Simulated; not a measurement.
Molecule: C₂H₄N, charge 0, multiplicity 2. SMILES: C1C[N]1
Geometry: optimised at B3LYP-D3(BJ)/def2-TZVP.

Wanted: atomisation energy, in kcal/mol. Conventions: non-relativistic; open shells spin-unrestricted; spin-orbit terms left out; atomisation electronic, to ground-state atoms; valence correlation only; six Cartesian d functions in 6-31G* and its kin unless marked 5d; dispersion terms only where a functional's name holds one. Basis-set limits of correlation are two-point, X^-3; Hartree-Fock from the larger set. The bracket is a focal-point correction in the basis named. Ab initio and DFT rows: single points at B3LYP-D3(BJ) geometries.

```json
[
 {"species": "C1C[N]1", "coefficient": "-1", "E at B3LYP/6-31G*, Eh": "-133.26819", "E at PBE0/def2-TZVPD, Eh": "-133.16004"},
 {"species": "C atom", "coefficient": "+2", "E at B3LYP/6-31G*, Eh": "-37.84628", "E at PBE0/def2-TZVPD, Eh": "-37.80543"},
 {"species": "H atom", "coefficient": "+4", "E at B3LYP/6-31G*, Eh": "-0.50027", "E at PBE0/def2-TZVPD, Eh": "-0.50104"},
 {"species": "N atom", "coefficient": "+1", "E at B3LYP/6-31G*, Eh": "-54.58449", "E at PBE0/def2-TZVPD, Eh": "-54.54388"}
]
```

Coupled cluster is a level with limits of its own, used here on species with T1 under 0.025 (0.045 for open shells) and stable references: RI-MP2/CBS(cc-pVTZ,cc-pVQZ)+[CCSD(T)-MP2]/cc-pVTZ. Value to compare with, RI-MP2/CBS(cc-pVTZ,cc-pVQZ)+[CCSD(T)-MP2]/cc-pVTZ: 616.8 kcal/mol. 1 Eh = 627.5095 kcal/mol.

Problem. Work the quantity out at each level, and compare with RI-MP2/CBS(cc-pVTZ,cc-pVQZ)+[CCSD(T)-MP2]/cc-pVTZ.

Solution. 
- B3LYP/6-31G*: the sum of coefficient times E is 0.99006 Eh, or 621.27 kcal/mol. Result: 621.3 kcal/mol. Its difference against RI-MP2/CBS(cc-pVTZ,cc-pVQZ)+[CCSD(T)-MP2]/cc-pVTZ is 4.5 kcal/mol.
- PBE0/def2-TZVPD: the sum of coefficient times E is 1.00114 Eh, or 628.22 kcal/mol. Result: 628.2 kcal/mol. Its difference against RI-MP2/CBS(cc-pVTZ,cc-pVQZ)+[CCSD(T)-MP2]/cc-pVTZ is 11.4 kcal/mol.
